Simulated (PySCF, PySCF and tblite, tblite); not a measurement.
# 2,3-hexadiene (C6H10): conformers and averaged spectra, part 2 of 3

PySCF and tblite. Atoms count from 0. The steps go on from the part before.

### Step 8. Single-point energy, conformer 2: PBE0/def2-TZVP in chloroform

The job: settings as JSON, then the geometry in Å.

```
{"job": {"xc": "PBE0", "basis": "def2-TZVP", "solvent": "chloroform", "kind": "sp"}, "charge": 0, "multiplicity": 1}
C      2.397487    -1.172800    -1.515919
C      1.813767    -1.059936    -0.138730
C      0.569316    -0.747896     0.132976
C     -0.672054    -0.421163     0.399547
C     -1.177761     0.983459     0.588118
C     -2.232106     1.369735    -0.442702
H      1.649443    -0.947717    -2.288399
H      3.245079    -0.479044    -1.641679
H      2.786524    -2.188610    -1.696394
H      2.488133    -1.260214     0.705795
H     -1.416415    -1.227128     0.474830
H     -0.328944     1.683269     0.547024
H     -1.608574     1.072601     1.601613
H     -2.603437     2.391299    -0.271090
H     -1.820879     1.323577    -1.462327
H     -3.097177     0.689513    -0.404124
```

The program printed:

```text
coarse grid: 12720 points
cycle   1  E = -234.3663383707  dE =  4.619e-01  |g| = 3.875e-01  |ddm| = 2.928e+00
cycle   2  E = -234.3682852827  dE = -1.947e-03  |g| = 3.869e-01  |ddm| = 7.572e-01
cycle   3  E = -234.4079984496  dE = -3.971e-02  |g| = 2.730e-02  |ddm| = 3.915e-01
cycle   4  E = -234.4081101877  dE = -1.117e-04  |g| = 1.669e-02  |ddm| = 3.804e-02
cycle   5  E = -234.4081742752  dE = -6.409e-05  |g| = 4.596e-03  |ddm| = 1.392e-02
cycle   6  E = -234.4081789805  dE = -4.705e-06  |g| = 1.681e-03  |ddm| = 4.308e-03
final grid: 120968 points
cycle   7  E = -234.3935750356  dE = -5.984e-05  |g| = 8.163e-03  |ddm| = 9.894e-02
cycle   8  E = -234.3935691850  dE =  5.851e-06  |g| = 9.464e-03  |ddm| = 1.417e-02
cycle   9  E = -234.3935911295  dE = -2.194e-05  |g| = 1.324e-03  |ddm| = 6.619e-03
cycle  10  E = -234.3935915598  dE = -4.302e-07  |g| = 3.288e-04  |ddm| = 1.262e-03
cycle  11  E = -234.3935915863  dE = -2.657e-08  |g| = 7.708e-05  |ddm| = 3.298e-04
cycle  12  E = -234.3935915878  dE = -1.438e-09  |g| = 1.925e-05  |ddm| = 9.217e-05
cycle  13  E = -234.3935915879  dE = -9.243e-11  |g| = 5.985e-06  |ddm| = 2.635e-05
converged SCF energy = -234.3935915879
```

It took 14 s on 1 thread of Arm Neoverse V1, shared host; peak memory 0.94 GiB.

This run: HOMO -7.07 eV, LUMO 0.53 eV; dipole 0.34 D.

### Step 9. Couplings, conformer 1: B3LYP/pcSseg-1+pcJ-1

The job: settings as JSON, then the geometry in Å.

```
{"job": {"xc": "B3LYP", "basis": {"default": "pcSseg-1", "H": "pcJ-1"}, "nuclei": ["H", "F", "P", "Si", "B"], "kind": "j"}, "charge": 0, "multiplicity": 1}
C     -2.564941     0.593797    -0.006297
C     -1.631447    -0.374840     0.657543
C     -0.523933    -0.840644     0.131512
C      0.585235    -1.294723    -0.401458
C      1.943166    -0.658160    -0.270116
C      1.975554     0.600526     0.577115
H     -2.666893     1.514867     0.591729
H     -2.209013     0.870350    -1.008707
H     -3.575071     0.162721    -0.103999
H     -1.905643    -0.718516     1.664941
H      0.531597    -2.216150    -0.997327
H      2.322933    -0.443720    -1.286153
H      2.640995    -1.410643     0.141290
H      1.296245     1.368600     0.174737
H      1.654497     0.391197     1.609701
H      2.989542     1.026382     0.614165
```

The program printed:

```text
coarse grid: 12720 points
cycle   1  E = -234.4940859897  dE =  4.284e-01  |g| = 4.397e-01  |ddm| = 3.226e+00
cycle   2  E = -234.4781133916  dE =  1.597e-02  |g| = 5.098e-01  |ddm| = 8.695e-01
cycle   3  E = -234.5489550674  dE = -7.084e-02  |g| = 4.541e-02  |ddm| = 5.205e-01
cycle   4  E = -234.5491832816  dE = -2.282e-04  |g| = 3.282e-02  |ddm| = 5.817e-02
cycle   5  E = -234.5494262777  dE = -2.430e-04  |g| = 8.175e-03  |ddm| = 2.955e-02
cycle   6  E = -234.5494417207  dE = -1.544e-05  |g| = 2.116e-03  |ddm| = 8.190e-03
cycle   7  E = -234.5494428769  dE = -1.156e-06  |g| = 2.355e-04  |ddm| = 2.296e-03
final grid: 120968 points
cycle   8  E = -234.5999527325  dE = -3.548e-05  |g| = 5.584e-03  |ddm| = 2.600e-02
cycle   9  E = -234.5999497391  dE =  2.993e-06  |g| = 6.529e-03  |ddm| = 9.872e-03
cycle  10  E = -234.5999608842  dE = -1.115e-05  |g| = 3.833e-04  |ddm| = 5.454e-03
cycle  11  E = -234.5999609080  dE = -2.384e-08  |g| = 2.277e-04  |ddm| = 5.470e-04
cycle  12  E = -234.5999609203  dE = -1.234e-08  |g| = 8.506e-05  |ddm| = 2.812e-04
cycle  13  E = -234.5999609222  dE = -1.832e-09  |g| = 1.892e-05  |ddm| = 8.491e-05
cycle  14  E = -234.5999609223  dE = -8.811e-11  |g| = 2.716e-06  |ddm| = 1.996e-05
converged SCF energy = -234.5999609223

Indirect spin-spin couplings (Hz)
  i      j    bonds     total        FC       PSO       DSO        SD
  6 H    7 H    2    -14.167   -13.989     2.479    -2.658         -
  6 H    8 H    2    -18.913   -18.789     2.490    -2.613         -
  6 H    9 H    3      4.858     4.981     0.705    -0.828         -
  6 H   10 H    5      5.932     6.156     0.959    -1.183         -
  6 H   11 H    6     -0.328    -0.200     0.473    -0.600         -
  6 H   12 H    6     -0.779    -0.628     0.672    -0.823         -
  7 H    8 H    2    -14.187   -14.005     2.493    -2.675         -
  7 H    9 H    3     14.531    14.945     2.480    -2.894         -
  7 H   10 H    5      0.253     0.356     0.272    -0.375         -
  7 H   11 H    6     -0.248    -0.216    -0.047     0.016         -
  7 H   12 H    6     -0.353    -0.209     0.645    -0.789         -
  8 H    9 H    3      4.953     5.075     0.700    -0.822         -
  8 H   10 H    5      6.659     6.807     0.547    -0.695         -
  8 H   11 H    6     -0.765    -0.624     0.605    -0.746         -
  8 H   12 H    6     -0.324    -0.167     0.742    -0.899         -
  8 H   15 H    7     -0.169    -0.029     0.733    -0.874         -
  9 H   10 H    4     -8.337    -8.083     1.028    -1.282         -
  9 H   11 H    5      5.822     6.055     0.996    -1.229         -
  9 H   12 H    5      6.253     6.409     0.582    -0.737         -
  9 H   15 H    6     -0.300    -0.150     0.733    -0.883         -
 10 H   11 H    3      4.837     4.904     0.472    -0.539         -
 10 H   12 H    3      5.043     5.104     0.446    -0.507         -
 10 H   13 H    4     -0.758    -0.496     1.318    -1.580         -
 10 H   14 H    4     -0.777    -0.520     1.304    -1.562         -
 10 H   15 H    4      1.151     1.365     1.485    -1.699         -
 11 H   12 H    2    -20.480   -20.472     2.007    -2.015         -
 11 H   13 H    3      3.802     3.947     0.468    -0.613         -
 11 H   14 H    3     16.058    16.468     2.418    -2.828         -
 11 H   15 H    3      4.127     4.252     0.386    -0.510         -
 12 H   13 H    3     16.137    16.546     2.414    -2.823         -
 12 H   14 H    3      4.343     4.480     0.421    -0.558         -
 12 H   15 H    3      3.612     3.747     0.438    -0.573         -
 13 H   14 H    2    -14.462   -14.365     2.210    -2.307         -
 13 H   15 H    2    -13.892   -13.749     2.412    -2.556         -
 14 H   15 H    2    -13.887   -13.740     2.426    -2.573         -
```

It took 23 s on 1 thread of Arm Neoverse V1, shared host; peak memory 0.9 GiB.

Key values: HOMO -6.84 eV, LUMO 0.36 eV; dipole 0.25 D.

### Step 10. Couplings, conformer 2: B3LYP/pcSseg-1+pcJ-1

The job: settings as JSON, then the geometry in Å.

```
{"job": {"xc": "B3LYP", "basis": {"default": "pcSseg-1", "H": "pcJ-1"}, "nuclei": ["H", "F", "P", "Si", "B"], "kind": "j"}, "charge": 0, "multiplicity": 1}
C      2.397487    -1.172800    -1.515919
C      1.813767    -1.059936    -0.138730
C      0.569316    -0.747896     0.132976
C     -0.672054    -0.421163     0.399547
C     -1.177761     0.983459     0.588118
C     -2.232106     1.369735    -0.442702
H      1.649443    -0.947717    -2.288399
H      3.245079    -0.479044    -1.641679
H      2.786524    -2.188610    -1.696394
H      2.488133    -1.260214     0.705795
H     -1.416415    -1.227128     0.474830
H     -0.328944     1.683269     0.547024
H     -1.608574     1.072601     1.601613
H     -2.603437     2.391299    -0.271090
H     -1.820879     1.323577    -1.462327
H     -3.097177     0.689513    -0.404124
```

The program printed:

```text
coarse grid: 12720 points
cycle   1  E = -234.4960841411  dE =  4.212e-01  |g| = 4.329e-01  |ddm| = 3.211e+00
cycle   2  E = -234.4852028724  dE =  1.088e-02  |g| = 4.852e-01  |ddm| = 8.274e-01
cycle   3  E = -234.5496893069  dE = -6.449e-02  |g| = 3.406e-02  |ddm| = 4.711e-01
cycle   4  E = -234.5498341390  dE = -1.448e-04  |g| = 2.264e-02  |ddm| = 4.776e-02
cycle   5  E = -234.5499481542  dE = -1.140e-04  |g| = 9.011e-03  |ddm| = 2.484e-02
cycle   6  E = -234.5499683759  dE = -2.022e-05  |g| = 2.373e-03  |ddm| = 9.223e-03
cycle   7  E = -234.5499698124  dE = -1.437e-06  |g| = 2.503e-04  |ddm| = 2.280e-03
final grid: 120968 points
cycle   8  E = -234.6003301939  dE = -3.600e-05  |g| = 5.730e-03  |ddm| = 2.805e-02
cycle   9  E = -234.6003267272  dE =  3.467e-06  |g| = 6.828e-03  |ddm| = 9.807e-03
cycle  10  E = -234.6003386622  dE = -1.194e-05  |g| = 6.552e-04  |ddm| = 5.483e-03
cycle  11  E = -234.6003387539  dE = -9.162e-08  |g| = 2.945e-04  |ddm| = 8.491e-04
cycle  12  E = -234.6003387745  dE = -2.063e-08  |g| = 7.576e-05  |ddm| = 2.866e-04
cycle  13  E = -234.6003387759  dE = -1.369e-09  |g| = 1.340e-05  |ddm| = 7.007e-05
cycle  14  E = -234.6003387759  dE = -3.826e-11  |g| = 4.897e-06  |ddm| = 1.665e-05
converged SCF energy = -234.6003387759

Indirect spin-spin couplings (Hz)
  i      j    bonds     total        FC       PSO       DSO        SD
  6 H    7 H    2    -14.171   -13.988     2.500    -2.683         -
  6 H    8 H    2    -14.240   -14.057     2.503    -2.685         -
  6 H    9 H    3     14.581    14.998     2.497    -2.914         -
  6 H   10 H    5      0.254     0.357     0.267    -0.370         -
  6 H   12 H    6     -0.324    -0.186     0.622    -0.760         -
  7 H    8 H    2    -18.863   -18.738     2.504    -2.629         -
  7 H    9 H    3      4.977     5.101     0.710    -0.835         -
  7 H   10 H    5      5.554     5.776     0.948    -1.170         -
  7 H   11 H    6     -0.227    -0.199    -0.078     0.050         -
  7 H   12 H    6     -0.671    -0.535     0.599    -0.736         -
  8 H    9 H    3      4.875     5.004     0.731    -0.860         -
  8 H   10 H    5      6.507     6.655     0.531    -0.678         -
  8 H   11 H    6     -0.353    -0.217     0.587    -0.722         -
  8 H   12 H    6     -0.186    -0.033     0.721    -0.874         -
  9 H   10 H    4     -8.167    -7.912     1.020    -1.275         -
  9 H   11 H    5      0.258     0.348     0.200    -0.289         -
  9 H   12 H    5      5.581     5.715     0.513    -0.647         -
  9 H   13 H    6      0.305     0.449     0.666    -0.811         -
  9 H   14 H    6     -0.377    -0.227     0.580    -0.729         -
  9 H   15 H    6     -0.290    -0.129     0.682    -0.843         -
 10 H   11 H    3     12.872    13.268     2.420    -2.815         -
 10 H   12 H    3      5.157     5.229     0.558    -0.630         -
 10 H   13 H    4     -0.554    -0.342     1.323    -1.535         -
 10 H   14 H    4     -0.358    -0.244     0.523    -0.638         -
 11 H   12 H    2    -15.013   -14.954     2.036    -2.096         -
 11 H   13 H    3      3.522     3.654     0.437    -0.568         -
 11 H   14 H    3      4.638     4.759     0.437    -0.558         -
 11 H   15 H    3     16.591    17.005     2.430    -2.843         -
 12 H   13 H    3      4.178     4.298     0.427    -0.546         -
 12 H   14 H    3     16.547    16.957     2.453    -2.863         -
 12 H   15 H    3      4.155     4.274     0.520    -0.639         -
 13 H   14 H    2    -13.789   -13.617     2.478    -2.650         -
 13 H   15 H    2    -14.325   -14.170     2.472    -2.627         -
 14 H   15 H    2    -14.008   -13.866     2.382    -2.524         -
```

It took 23 s on 1 thread of Arm Neoverse V1, shared host; peak memory 0.9 GiB.

This run: HOMO -6.85 eV, LUMO 0.32 eV; dipole 0.26 D.

### Step 11. Excited states, conformer 1: CAM-B3LYP/def2-SVPD in chloroform

The job: settings as JSON, then the geometry in Å.

```
{"job": {"xc": "CAM-B3LYP", "basis": "def2-SVPD", "nstates": 8, "ntriplets": 0, "solvent": "chloroform", "kind": "uv"}, "charge": 0, "multiplicity": 1}
C     -2.564941     0.593797    -0.006297
C     -1.631447    -0.374840     0.657543
C     -0.523933    -0.840644     0.131512
C      0.585235    -1.294723    -0.401458
C      1.943166    -0.658160    -0.270116
C      1.975554     0.600526     0.577115
H     -2.666893     1.514867     0.591729
H     -2.209013     0.870350    -1.008707
H     -3.575071     0.162721    -0.103999
H     -1.905643    -0.718516     1.664941
H      0.531597    -2.216150    -0.997327
H      2.322933    -0.443720    -1.286153
H      2.640995    -1.410643     0.141290
H      1.296245     1.368600     0.174737
H      1.654497     0.391197     1.609701
H      2.989542     1.026382     0.614165
```

The program printed:

```text
coarse grid: 12720 points
cycle   1  E = -234.2246008066  dE =  5.856e-01  |g| = 2.663e-01  |ddm| = 8.021e+00
cycle   2  E = -234.2383465788  dE = -1.375e-02  |g| = 1.868e-01  |ddm| = 9.960e-01
cycle   3  E = -234.2475338268  dE = -9.187e-03  |g| = 3.250e-02  |ddm| = 3.718e-01
cycle   4  E = -234.2477719194  dE = -2.381e-04  |g| = 1.706e-02  |ddm| = 9.002e-02
cycle   5  E = -234.2478401760  dE = -6.826e-05  |g| = 2.671e-03  |ddm| = 3.458e-02
cycle   6  E = -234.2478419971  dE = -1.821e-06  |g| = 8.341e-04  |ddm| = 8.629e-03
final grid: 120968 points
cycle   7  E = -234.2989214261  dE = -3.124e-05  |g| = 3.266e-03  |ddm| = 1.225e-01
cycle   8  E = -234.2989222005  dE = -7.744e-07  |g| = 2.863e-03  |ddm| = 1.299e-02
cycle   9  E = -234.2989242644  dE = -2.064e-06  |g| = 2.241e-04  |ddm| = 4.927e-03
cycle  10  E = -234.2989242717  dE = -7.292e-09  |g| = 1.633e-04  |ddm| = 8.225e-04
cycle  11  E = -234.2989242785  dE = -6.820e-09  |g| = 2.380e-05  |ddm| = 3.461e-04
cycle  12  E = -234.2989242786  dE = -1.438e-10  |g| = 5.110e-06  |ddm| = 5.850e-05
converged SCF energy = -234.2989242786

Static polarisability (au): isotropic 97.142, principal 74.849 78.996 137.582

Singlet excitations
state   eV       nm        f      main configurations
  1   5.8584    211.6   0.00031   H->L+1 0.39, H-1->L 0.18, H-1->L+2 0.14
  2   6.0765    204.0   0.00011   H-1->L+1 0.30, H->L 0.19, H->L+2 0.12
  3   6.9023    179.6   0.18500   H->L 0.56, H-1->L 0.12, H->L+1 0.09
  4   6.9454    178.5   0.11693   H-1->L 0.48, H-1->L+3 0.12, H-1->L+1 0.12
  5   7.2026    172.1   0.14464   H-1->L+1 0.42, H->L+2 0.22, H-1->L+2 0.20
  6   7.3186    169.4   0.96786   H->L+1 0.31, H->L+2 0.26, H-1->L+2 0.22
  7   7.9233    156.5   0.01421   H-1->L+4 0.77
  8   8.0015    155.0   0.00155   H->L+3 0.48, H->L+2 0.15, H->L+4 0.12
```

Wall time 30 s (1 thread of Arm Neoverse V1, shared host); peak memory 1 GiB.

Key values: HOMO -8.41 eV, LUMO 1.30 eV; dipole 0.30 D; S1 5.86 eV.

### Step 12. Excited states, conformer 2: CAM-B3LYP/def2-SVPD in chloroform

The job: settings as JSON, then the geometry in Å.

```
{"job": {"xc": "CAM-B3LYP", "basis": "def2-SVPD", "nstates": 8, "ntriplets": 0, "solvent": "chloroform", "kind": "uv"}, "charge": 0, "multiplicity": 1}
C      2.397487    -1.172800    -1.515919
C      1.813767    -1.059936    -0.138730
C      0.569316    -0.747896     0.132976
C     -0.672054    -0.421163     0.399547
C     -1.177761     0.983459     0.588118
C     -2.232106     1.369735    -0.442702
H      1.649443    -0.947717    -2.288399
H      3.245079    -0.479044    -1.641679
H      2.786524    -2.188610    -1.696394
H      2.488133    -1.260214     0.705795
H     -1.416415    -1.227128     0.474830
H     -0.328944     1.683269     0.547024
H     -1.608574     1.072601     1.601613
H     -2.603437     2.391299    -0.271090
H     -1.820879     1.323577    -1.462327
H     -3.097177     0.689513    -0.404124
```

The program printed:

```text
coarse grid: 12720 points
cycle   1  E = -234.2250673699  dE =  5.786e-01  |g| = 2.600e-01  |ddm| = 7.728e+00
cycle   2  E = -234.2394245887  dE = -1.436e-02  |g| = 1.709e-01  |ddm| = 1.008e+00
cycle   3  E = -234.2471841403  dE = -7.760e-03  |g| = 2.854e-02  |ddm| = 3.335e-01
cycle   4  E = -234.2474070634  dE = -2.229e-04  |g| = 1.064e-02  |ddm| = 1.056e-01
cycle   5  E = -234.2474342299  dE = -2.717e-05  |g| = 2.526e-03  |ddm| = 2.170e-02
cycle   6  E = -234.2474357316  dE = -1.502e-06  |g| = 8.635e-04  |ddm| = 9.793e-03
final grid: 120968 points
cycle   7  E = -234.2984869153  dE = -3.064e-05  |g| = 3.486e-03  |ddm| = 1.011e-01
cycle   8  E = -234.2984874868  dE = -5.714e-07  |g| = 3.279e-03  |ddm| = 1.339e-02
cycle   9  E = -234.2984901324  dE = -2.646e-06  |g| = 3.509e-04  |ddm| = 6.601e-03
cycle  10  E = -234.2984901587  dE = -2.634e-08  |g| = 1.662e-04  |ddm| = 9.156e-04
cycle  11  E = -234.2984901656  dE = -6.922e-09  |g| = 2.244e-05  |ddm| = 3.629e-04
cycle  12  E = -234.2984901658  dE = -1.476e-10  |g| = 5.654e-06  |ddm| = 6.167e-05
converged SCF energy = -234.2984901658

Static polarisability (au): isotropic 98.463, principal 75.376 78.095 141.919

Singlet excitations
state   eV       nm        f      main configurations
  1   5.8503    211.9   0.00011   H->L+1 0.28, H->L 0.25, H-1->L+2 0.14
  2   6.0766    204.0   0.00083   H-1->L+2 0.29, H-1->L+1 0.19, H-1->L 0.16
  3   6.9041    179.6   0.13953   H->L 0.56, H->L+1 0.23
  4   6.9658    178.0   0.24854   H-1->L 0.69, H-1->L+1 0.10
  5   7.2225    171.7   0.16652   H-1->L+1 0.42, H-1->L+2 0.27, H-1->L+3 0.10
  6   7.2754    170.4   1.00376   H->L+2 0.60, H->L+1 0.13, H-1->L+1 0.09
  7   7.9066    156.8   0.01724   H->L+3 0.70, H->L+5 0.10, H->L+2 0.08
  8   8.0221    154.6   0.01185   H-1->L+4 0.76, H-1->L+5 0.12
```

Run time: 31 s. Hardware: 1 thread of Arm Neoverse V1, shared host; peak memory 1 GiB.

This run: HOMO -8.42 eV, LUMO 1.34 eV; dipole 0.30 D; S1 5.85 eV.

[end of part 2 of 3]
